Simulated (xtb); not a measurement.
xtb input:

```bash
xtb mol.xyz --gfn 2 --sp --chrg -1 --uhf 0
```
mol.xyz:
```
9

C     -0.01154166    -0.76556749     0.93697059
C     -0.00055164     0.59711357     0.84098915
C     -0.00224906    -0.80264408    -0.63844868
C      0.00981811     0.75689114    -0.66431055
H      0.00073468     1.37849926     1.61112035
H     -0.88855296    -1.26186408    -1.10165642
H      0.88250307    -1.27538941    -1.09089155
H      0.90183037     1.21523446    -1.12950488
H     -0.86936967     1.22876090    -1.14027063
```

**Question.** What final total energy does it print?

**Answer.** -11.13949 Eh (GFN2-xTB).
